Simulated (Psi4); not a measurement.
**BNH6 (SMILES [BH3-][NH3+]) at CCSD/def2-TZVP**

Aim: the energy change on altering one bond length of BNH6 at CCSD/def2-TZVP, from 2 runs. 

The calculation is run with Psi4 1.11.

3 further runs of the same task are left out: 3 set aside as unsound or not needed.

### 1 The structure to begin with

BNH6 has 8 atoms, charge 0, and is taken as a singlet. SMILES: `[BH3-][NH3+]`. Geometry: relaxed at PBE0-D4/def2-TZVP.

Bond lengths: B1–N2 1.639 Å, B1–H3 1.212 Å, B1–H4 1.212 Å, B1–H5 1.212 Å, N2–H6 1.015 Å, N2–H7 1.015 Å, N2–H8 1.015 Å. Some angles: B1–N2–H6 110.9°, B1–N2–H7 110.9°, B1–N2–H8 110.9°, N2–B1–H3 105.3°, N2–B1–H4 105.3°, N2–B1–H5 105.3°, H6–N2–H7 108.0°, H6–N2–H8 108.0°, H7–N2–H8 108.0°, H3–B1–H4 113.3°.

### 2 The energy at CCSD/def2-TZVP

bh6n.xyz reads:

```xyz
8
BH6N
B     -0.191300     0.250800    -0.775400
N      0.206500    -0.255100     0.731700
H     -0.078200    -0.728400    -1.481000
H     -1.332600     0.649700    -0.687200
H      0.604400     1.126600    -1.038400
H      0.140800     0.507000     1.398700
H      1.156600    -0.611300     0.755300
H     -0.414000    -0.996500     1.040500
```

calc.py reads:

```python
import psi4

psi4.set_memory('1600 MB')
psi4.set_num_threads(1)
psi4.set_output_file('bh6n.out', False)

with open('bh6n.xyz') as f:
    atoms = ''.join(f.readlines()[2:])
m = psi4.geometry('0 1\n' + atoms + 'symmetry c1')

options = {'basis': 'def2-TZVP', 'reference': 'rhf', 'puream': True, 'e_convergence': 1e-09, 'd_convergence': 1e-08, 'scf_type': 'pk', 'num_frozen_docc': 2}
psi4.set_options(options)

energy_value, wavefunction = psi4.energy("ccsd", molecule=m, return_wfn=True)
print(f'ccsd energy: {energy_value:.10f} Eh')
```

Started as:

```bash
$ python calc.py
```

bh6n.out:

```text
[...]
  Running in c1 symmetry.
[...]
  Nuclear repulsion =   40.754562783001887
[...]
  Multiplicity = 1
[...]
  Nalpha       = 9
  Nbeta        = 9
[...]
    Number of basis functions: 98
[...]
   @RHF iter   1:   -82.55027166222006   -5.33668e-01   4.15416e-03 ADIIS/DIIS
[...]
   @RHF iter  10:   -82.65205970210901   -7.06279e-12   3.75418e-09 DIIS
[...]
    Orbital Energies [Eh]
    ---------------------
    Doubly Occupied:
       1A    -15.640638     2A     -7.523970     3A     -1.249419
       4A     -0.727187     5A     -0.727150     6A     -0.711825
       7A     -0.512222     8A     -0.412633     9A     -0.412613
[...]
  @RHF Final Energy:   -82.65205970210901
   => Energetics <=
    Nuclear Repulsion Energy =             40.7545627830018873
    One-Electron Energy =                -190.9779291826941403
    Two-Electron Energy =                  67.5713066975832390
    Total Energy =                        -82.6520597021090140
[...]
 Multipole Moments:
 ------------------------------------------------------------------------------------
     Multipole            Electronic (a.u.)      Nuclear  (a.u.)        Total (a.u.)
 ------------------------------------------------------------------------------------
 L = 1.  Multiply by 2.5417464519 to convert [e a0] to [Debye]
 Dipole X            :          0.4024818            0.1242860            0.5267678
 Dipole Y            :         -0.5116522           -0.1581129           -0.6697651
 Dipole Z            :          1.5244335            0.4708985            1.9953321
 Magnitude           :                                                    2.1696589
[...]
      * MP2 total energy                      =  -83.002777055927268
[...]
      * CCSD total energy                     =  -83.035990783098029
```

On the terminal:

```text
Memory set to   1.490 GiB by Python driver.
  Threads set to 1 by Python driver.
ccsd energy: -83.0359907831 Eh
```

It took 43 s on 1 thread of Intel Xeon Platinum 8175M at 2.50GHz (Skylake/Cascade Lake), shared host; peak memory 1.1 GiB.

### 3 The distorted shape at the same level

run_ase.py reads:

```python
import numpy as np
from ase.calculators.psi4 import Psi4
from ase import Atoms

a = Atoms(['B', 'N', 'H', 'H', 'H', 'H', 'H', 'H'], positions=[
    [-0.247846, 0.740367, -0.422624],
    [0.149954, 0.234467, 1.084476],
    [-0.078200, -0.728400, -1.481000],
    [-1.389146, 1.139267, -0.334424],
    [0.547854, 1.616167, -0.685624],
    [0.084254, 0.996567, 1.751476],
    [1.100054, -0.121733, 1.108076],
    [-0.470546, -0.506933, 1.393276],
])
calc = Psi4(atoms=a, method='ccsd', basis='def2-TZVP', memory='1600MB', num_threads=1, charge=0, multiplicity=1, label='psi4-calc')
calc.psi4.set_options({'puream': True, 'e_convergence': 1e-09, 'd_convergence': 1e-08, 'scf_type': 'pk', 'num_frozen_docc': 2})
a.calc = calc

print(f'energy: {a.get_potential_energy():.6f} eV')
```

Started as:

```bash
$ python run_ase.py
```

psi4-calc.dat:

```text
[...]
  Running in c1 symmetry.
[...]
  Nuclear repulsion =   39.567705206932295
[...]
  Multiplicity = 1
[...]
  Nalpha       = 9
  Nbeta        = 9
[...]
    Number of basis functions: 98
[...]
   @RHF iter   1:   -82.49546556105750   -6.45611e-01   3.93536e-03 ADIIS/DIIS
[...]
   @RHF iter  10:   -82.58994391830565   -2.47127e-11   8.06739e-09 DIIS
[...]
    Orbital Energies [Eh]
    ---------------------
    Doubly Occupied:
       1A    -15.659171     2A     -7.595995     3A     -1.266875
       4A     -0.743663     5A     -0.743395     6A     -0.718583
       7A     -0.523820     8A     -0.441106     9A     -0.336008
[...]
  @RHF Final Energy:   -82.58994391830565
   => Energetics <=
    Nuclear Repulsion Energy =             39.5677052069322954
    One-Electron Energy =                -188.2580639296145648
    Two-Electron Energy =                  66.1004148043766264
    Total Energy =                        -82.5899439183056501
[...]
 Multipole Moments:
 ------------------------------------------------------------------------------------
     Multipole            Electronic (a.u.)      Nuclear  (a.u.)        Total (a.u.)
 ------------------------------------------------------------------------------------
 L = 1.  Multiply by 2.5417464519 to convert [e a0] to [Debye]
 Dipole X            :          0.2993857            0.1687307            0.4681164
 Dipole Y            :          0.4601143           -0.5429087           -0.0827944
 Dipole Z            :          2.2750771            0.1936194            2.4686964
 Magnitude           :                                                    2.5140505
[...]
      * MP2 total energy                      =  -82.938988511669891
[...]
      * CCSD total energy                     =  -82.975554545525981
```

The script printed:

```text
Memory set to   1.490 GiB by Python driver.
  Threads set to 1 by Python driver.

  Memory set to   1.490 GiB by Python driver.
  Threads set to 1 by Python driver.
energy: -2257.879845 eV
```

Run time: 44 s. Hardware: 1 thread of Intel Xeon Platinum 8175M at 2.50GHz (Skylake/Cascade Lake), shared host; peak memory 1.2 GiB.

### 4 What came out

At CCSD/def2-TZVP, 2 core orbitals frozen:

| quantity | value |
| --- | --- |
| first shape: total energy | -83.03599 Eh |
| first shape: HOMO energy (Hartree–Fock orbitals) | -11.23 eV |
| first shape: LUMO energy (Hartree–Fock orbitals) | 2.54 eV |
| first shape: HOMO–LUMO gap (Hartree–Fock orbitals) | 13.77 eV |
| first shape: correlation energy (2 core orbitals frozen) | -383.9 mEh |
| first shape: T1 diagnostic | 0.009 |
| distorted shape: total energy | -82.97555 Eh |
| distorted shape: HOMO energy (Hartree–Fock orbitals) | -9.14 eV |
| distorted shape: LUMO energy (Hartree–Fock orbitals) | 2.34 eV |
| distorted shape: HOMO–LUMO gap (Hartree–Fock orbitals) | 11.49 eV |
| distorted shape: correlation energy (2 core orbitals frozen) | -385.6 mEh |
| distorted shape: T1 diagnostic | 0.014 |
| energy change with the B1–H3 bond stretched from 1.212 to 1.818 Å | 1.645 eV |

With the B1–H3 bond stretched from 1.212 to 1.818 Å the energy rises by 1.64 eV (38 kcal/mol). The first shape isn't relaxed at this level, so the change isn't measured from a minimum.
